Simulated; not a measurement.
We consider 1T (CdI2-type) ZrTe2, described by r²SCAN+rVV10 (plane waves, PAW).

Run with plane-wave cutoff 560 eV, 18×18×8 k mesh (along the axes of the cell as run), Fermi–Dirac smearing 0.05 eV, scalar-relativistic PAW data made under PBE.

Energies at three volumes about the minimum:

```json
[
 {"V (Å³/atom)": "30.268", "E − E_lowest (meV/atom)": "1.04"},
 {"V (Å³/atom)": "30.886", "E − E_lowest (meV/atom)": "0.00"},
 {"V (Å³/atom)": "31.503", "E − E_lowest (meV/atom)": "0.88"}
]
```

### Question
Fit a parabola by hand: where is the minimum, and what is the bulk modulus?

### Answer
Slopes: (0.00 − 1.04)/(30.886 − 30.268) = -1.683 and (0.88 − 0.00)/(31.503 − 30.886) = 1.426 meV/Å³. Curvature E″ = 2 × (1.426 − (-1.683))/(31.503 − 30.268) = 5.035 meV/Å⁶. From the middle of the first interval, the slope vanishes at V0 = 30.5770 − (-1.683)/5.035 = 30.911 Å³/atom. B = V0 E″ = 30.911 × 5.035 meV/Å³ × 0.1602 GPa per meV/Å³ = 24.9 GPa. The full Birch–Murnaghan fit to all volumes gives V0 = 30.889 Å³/atom and B0 = 24.8 GPa.

Shape and atoms are relaxed at each volume.

Note: the relaxation could not lower the start's symmetry, so the cell can be a saddle point above a distorted one; the bulk modulus comes from volumes at which shape and atoms were relaxed.
